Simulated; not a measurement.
**C (model structure, started from the A7 type, R-3m, No. 166, 2 atoms in the cell)**

Computed with PBEsol (plane waves, PAW).

Settings: plane-wave cutoff 500 eV, 22×22×22 k mesh, Fermi–Dirac smearing 0.05 eV, scalar-relativistic PAW data made under PBE.

Cell (relaxed at this level):

```xyz
2
Lattice="1.2294 0.7098 3.6542 -1.2294 0.7098 3.6542 0.0000 -1.4196 3.6542" Properties=species:S:1:pos:R:3 pbc="T T T"
C      0.0000     0.0000     1.8270
C      0.0000     0.0000     9.1357
```

```yaml
band_gap: 0.43 eV (on the SCF k mesh)
```

Note: the relaxation could raise the start's symmetry but not lower it, so the cell can be a saddle point.

A model structure was made by putting elements into a prototype or built by hand; it is no filed structure, need not be a known phase, and can be a saddle point held by its symmetry.

The program is a code for electronic structure.
